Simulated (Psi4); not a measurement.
# A workflow on H2O (water)

We compute a geometry optimisation (MP2/6-31G*), then vibrational wavenumbers, then the energy (MP2-F12/cc-pVDZ-F12) of H2O (water). 

The results are computed with Psi4 1.11.

### 1 The structure to begin with

H2O: 3 atoms, total charge 0, spin state singlet. As SMILES, `O`. The coordinates come from a PBE0-D4/def2-TZVP relaxation. The run starts from this shape.

Bond lengths: O1–H2 0.960 Å, O1–H3 0.960 Å. Angles: H2–O1–H3 105.1°.

### 2 A geometry optimisation at MP2/6-31G(d) (density fitting, density fitting for correlation, Cartesian functions) (run 1)

The input, h2o.py:

```python
import psi4

psi4.set_memory(1600000000)
psi4.set_num_threads(1)
psi4.core.set_output_file('output.dat', False)

m = psi4.geometry("""
O     -0.302700     0.200200    -0.140600
H      0.466500     0.548400     0.315300
H     -0.163800    -0.748600    -0.174700
units angstrom
""")

psi4.set_options({
    'basis': '6-31G*',
    'geom_maxiter': 60,
    'freeze_core': True,
})

e_tot = psi4.optimize('mp2', molecule=m)
print('E =', round(e_tot, 9))
print(m.to_string(dtype='xyz', units='Angstrom'))
for k, v in sorted(psi4.core.scalar_variables().items()):
    print(f'{k:45s} {v:18.10f}')
```

Command:

```console
python h2o.py
```

output.dat:

```text
gradient() will perform analytic gradient computation.
    SCF Algorithm Type (re)set to DF.

   => Loading Basis Set <=

    Name: 6-31G*
    Role: ORBITAL
    Keyword: BASIS

         ---------------------------------------------------------
                                   SCF
                              RHF Reference
                        1 Threads,   1525 MiB Core
         ---------------------------------------------------------

  ==> Geometry <==

    Molecular point group: cs
    Full point group: Cs

    Geometry (in Angstrom), charge = 0, multiplicity = 1:

       Center              X                  Y                   Z               Mass
    ------------   -----------------  -----------------  -----------------  -----------------
         O           -0.055925643038     0.033779815022     0.000000000000    15.994914619570
         H            0.837534416035     0.383759547066     0.000000000000     1.007825032230
         H            0.050046123072    -0.919869724792     0.000000000000     1.007825032230

  Running in cs symmetry.

[... 95 lines left out ...]
   @DF-RHF iter  10:   -76.01041025740365   -4.83169e-13   5.29540e-09 DIIS
[... 115 lines left out ...]
  Reference energy  =  -76.010410257403620
[... 76 lines left out ...]
	 SCS Total Energy          =     -76.1924621957244455 [Eh]
[... 156 lines left out ...]
   @DF-RHF iter   7:   -76.00985119580558   -1.85594e-11   3.79353e-08 DIIS
[... 37 lines left out ...]
 Dipole Z            :          0.0000000            0.0000000            0.0000000
[... 67 lines left out ...]
	 SCS Total Energy          =     -76.1926523832246687 [Eh]
[... 124 lines left out ...]
   @DF-RHF iter   7:   -76.00977125961927   -1.27898e-13   4.84112e-09 DIIS
[... 77 lines left out ...]
  Reference energy  =  -76.009771259619328
[... 83 lines left out ...]
	                                 ==> Convergence Check <==
[... 1 line left out ...]
	Measures of convergence in internal coordinates in au.

	Criteria marked as inactive (o), active & met (*), and active & unmet ( ).

	----------------------------------------------------------------------------------------------
	   Step    Total Energy     Delta E     Max Force     RMS Force      Max Disp      RMS Disp
	----------------------------------------------------------------------------------------------
	  Convergence Criteria     1.00e-06 *    3.00e-04 *             o    1.20e-03 *             o
	----------------------------------------------------------------------------------------------
	     3     -76.19677043   -2.75e-06      1.11e-04 *    8.82e-05 o    6.19e-04 *    3.69e-04 o  ~
	----------------------------------------------------------------------------------------------

Next Geometry in Ang
	Fragment 1 (Ang)

	    O  -0.0570484698   0.0344608367   0.0000000000
	    H   0.8482022635   0.3793554154   0.0000000000
	    H   0.0588980075  -0.9273018090   0.0000000000

    Final optimized geometry and variables:
    Molecular point group: cs
    Full point group: Cs

    Geometry (in Angstrom), charge = 0, multiplicity = 1:

    O           -0.057162765257     0.034529959592     0.000000000000
    H            0.848140039287     0.379123291615     0.000000000000
    H            0.059074527196    -0.927138808031     0.000000000000

[set-up sections that repeat, and orbital energies of the middle runs, are left out above]
```

The script printed:

```text
Some dependencies such as QCElemental have not yet finished migration to pydantic v2. If issues are encountered please downgrade pydantic or upgrade QCElemental as appropriate
Optimizer: Optimization complete!
E = -76.196770427
3
0 1 H2O
O                    -0.057162765257     0.034529959592     0.000000000000
H                     0.848140039287     0.379123291615     0.000000000000
H                     0.059074527196    -0.927138808031     0.000000000000

CURRENT CORRELATION ENERGY                         -0.1869991671
CURRENT ENERGY                                    -76.1967704267
CURRENT REFERENCE ENERGY                          -76.0097712596
CUSTOM SCS-MP2 CORRELATION ENERGY                  -0.1828865546
CUSTOM SCS-MP2 TOTAL ENERGY                       -76.1926578142
DD SOLVATION ENERGY                                 0.0000000000
HF KINETIC ENERGY                                  75.7779009396
HF POTENTIAL ENERGY                              -151.7876721992
HF TOTAL ENERGY                                   -76.0097712596
HF VIRIAL RATIO                                     2.0030598673
MP2 CORRELATION ENERGY                             -0.1869991671
MP2 DOUBLES ENERGY                                 -0.1869991671
MP2 OPPOSITE-SPIN CORRELATION ENERGY               -0.1391001911
MP2 SAME-SPIN CORRELATION ENERGY                   -0.0478989760
MP2 SINGLES ENERGY                                 -0.0000000000
MP2 TOTAL ENERGY                                  -76.1967704267
NUCLEAR REPULSION ENERGY                            9.0874523452
ONE-ELECTRON ENERGY                              -122.8615220322
OPTIMIZATION ITERATIONS                             3.0000000000
PCM POLARIZATION ENERGY                             0.0000000000
PE ENERGY                                           0.0000000000
SCF ITERATION ENERGY                              -76.0097712596
SCF ITERATIONS                                      9.0000000000
SCF TOTAL ENERGY                                  -76.0097712596
SCS-MP2 CORRELATION ENERGY                         -0.1828865546
SCS-MP2 TOTAL ENERGY                              -76.1926578142
TWO-ELECTRON ENERGY                                37.7642984274
```

Run time: 1.9 s. Hardware: 1 thread of Intel Xeon 6975P-C (Granite Rapids), shared host; peak memory 0.21 GiB.

The path in brief:

```csv
step,energy from the first frame kept (eV),largest force (eV/Å)
0,0.0000,0.6486
1,-0.0046,0.0772
2,-0.0047,0.0049
```

After the run. Bond lengths: O1–H2 0.969 Å, O1–H3 0.969 Å. Angles: H2–O1–H3 103.9°.

### 3 The harmonic vibrations at MP2/6-31G(d) (density fitting, density fitting for correlation, Cartesian functions) (run 2)

The input, calc.in:

```
memory 1.6 GB

molecule {
  0 1
  O     -0.57414415     0.37973291    -0.26668193
  H      0.89960790     1.02760850     0.60458575
  H     -0.29387131    -1.42831548    -0.32323954
  units au
  symmetry c1
}

set globals {
  basis                      6-31G*
  reference                  rhf
  t                          400.0
  freeze_core                true
  rotational_symmetry_number 2
}

e, wfn = frequencies("mp2", return_wfn=True)
```

Command:

```console
psi4 -i calc.in -o calc.out -n 1
```

calc.out, shortened:

```text
[...]
   @DF-RHF iter   8:   -76.00977127152682   -6.96019e-10   2.68022e-07 DIIS
[...]
  @DF-RHF Final Energy:   -76.00970968936223
[...]
   @DF-RHF iter   5:   -76.00966749938004   -2.09697e-05   4.96269e-05 DIIS
[...]
  Total G, Gibbs energy at  400.00 [K]                                                  -76.20048502 [Eh]
[...]
```

Wall time 5.1 s (1 thread of Intel Xeon 6975P-C (Granite Rapids), shared host); peak memory 0.2 GiB.

### 4 The energy at MP2-F12/cc-pVDZ-F12 (density fitting, density fitting for correlation) (run 3)

The input, h2o.xyz:

```xyz
3
H2O
O     -0.303824     0.200946    -0.141122
H      0.476052     0.543787     0.319933
H     -0.155510    -0.755832    -0.171051
```

The input, calc.py:

```python
import psi4

psi4.set_memory('1600 MB')
psi4.set_num_threads(1)
psi4.core.set_output_file('psi4.out', False)

with open('h2o.xyz') as f:
    atoms = ''.join(f.readlines()[2:])
geom = psi4.geometry('0 1\n' + atoms + '')

psi4.set_options(dict(basis='cc-pVDZ-F12', freeze_core=True))

e = psi4.energy("mp2-f12", molecule=geom)
print(f'total energy {e:.8f} hartree = {e * 27.211386:.5f} eV')
```

Command:

```console
python calc.py
```

psi4.out:

```text
SCF Algorithm Type (re)set to DF.

   => Loading Basis Set <=

    Name: CC-PVDZ-F12
    Role: ORBITAL
    Keyword: BASIS

         ---------------------------------------------------------
                                   SCF
                              RHF Reference
                        1 Threads,   1525 MiB Core
         ---------------------------------------------------------

  ==> Geometry <==

    Molecular point group: cs
    Full point group: Cs

    Geometry (in Angstrom), charge = 0, multiplicity = 1:

       Center              X                  Y                   Z               Mass
    ------------   -----------------  -----------------  -----------------  -----------------
         O           -0.057162744442     0.034529934244     0.000000000000    15.994914619570
         H            0.848140335549     0.379123278696     0.000000000000     1.007825032230
         H            0.059073900581    -0.927138392818     0.000000000000     1.007825032230

  Running in cs symmetry.

[... 87 lines left out ...]
   @DF-RHF iter   2:   -76.02697688268978   -5.07998e-02   8.37799e-03 DIIS/ADIIS
[... 3 lines left out ...]
   @DF-RHF iter   6:   -76.05756043498791   -2.04024e-06   6.83977e-06 DIIS
[... 3 lines left out ...]
   @DF-RHF iter  10:   -76.05756054162364   -3.70903e-12   6.94987e-09 DIIS
[... 31 lines left out ...]
    Nuclear Repulsion Energy =              9.0874534624392336
[... 17 lines left out ...]
 Dipole X            :         -0.1635906            0.8502110            0.6866204
[... 48 lines left out ...]
	 Singles Energy            =      -0.0000000000000000 [Eh]
[... 3 lines left out ...]
	 Total Energy              =     -76.2996467802403799 [Eh]
[... 8 lines left out ...]
	 SCS Total Energy          =     -76.2951659093202323 [Eh]
[... 57 lines left out ...]
      NOCC   NOBS   NCABS    NRI   NAUX
  ----------------------------------------
         5     48     110    158    253
  ----------------------------------------

 ===> Forming the Integrals <===
 No screening will be used to compute integrals
   Fock Matrix
   One-Electron Integrals
     Forming J
     Forming K

 ===> Forming the F12 Intermediate Tensors <===
   [J_AB]^(-1)
   V Intermediate
   X Intermediate
   C Intermediate
   B Intermediate

 ===> Computing F12/3C(FIX) Energy Correction <===

  i   j  |     E_F12(Singlet)     E_F12(Triplet)            E_F12
 ----------------------------------------------------------------------
  2   2  |    -0.002740134719     0.000000000000      -0.002740134719
  2   3  |    -0.006304787711    -0.000883301063      -0.007188088774
  2   4  |    -0.005581750947    -0.001063515983      -0.006645266930
[... 6 lines of this table left out ...]
  5   5  |    -0.005305144577     0.000000000000      -0.005305144577

 ===> DF-MP2-F12/3C(FIX) Energies <===

     RHF Reference Energy:              -76.057560541624
     CABS Singles Correction:            -0.003157999751
     CABS-corrected Reference Energy:   -76.060718541374
     MP2 Correlation Energy:             -0.242086238617
     F12/3C(FIX) Correction Energy:      -0.055270822982
     MP2-F12/3C(FIX) Correlation Energy: -0.297357061598
  Total DF-MP2-F12/3C(FIX) Energy:      -76.358075602973

	total time  =          1 seconds =       0.02 minutes
```

On the terminal:

```text
total energy -76.35807560 hartree = -2077.80907 eV
```

Run time: 2.8 s. Hardware: 1 thread of Intel Xeon 6975P-C (Granite Rapids), shared host; peak memory 0.42 GiB.

### 5 Results

| quantity | value |
| --- | --- |
| run 1, MP2/6-31G*: total energy at the end | -76.19677 Eh |
| run 1, MP2/6-31G*: correlation energy (1 core orbital frozen) | -187.0 mEh |
| run 2, MP2/6-31G*: correlation energy | -187.0 mEh |
| run 2, MP2/6-31G*: lowest harmonic wavenumber | 1735 cm⁻¹ |
| run 2, MP2/6-31G*: highest harmonic wavenumber | 3917 cm⁻¹ |
| run 2, MP2/6-31G*: zero-point energy | 56.4 kJ/mol |
| run 2, MP2/6-31G*: ideal-gas entropy at 400 K (symmetry number 2 as used) | 47.5 cal/(mol K) |
| run 3, MP2-F12/cc-pVDZ-F12: total energy | -76.35808 Eh |
| run 3, MP2-F12/cc-pVDZ-F12: HOMO energy (Hartree–Fock orbitals) | -13.83 eV |
| run 3, MP2-F12/cc-pVDZ-F12: LUMO energy (Hartree–Fock orbitals) | 3.19 eV |
| run 3, MP2-F12/cc-pVDZ-F12: HOMO–LUMO gap (Hartree–Fock orbitals) | 17.03 eV |
| run 3, MP2-F12/cc-pVDZ-F12: correlation energy (1 core orbital frozen) | -297.4 mEh |

In words: The optimisation (run 1, MP2/6-31G*) took 3 steps and changed the energy by -0.005 eV. All 3 modes are real, so the shape is a minimum at this level.
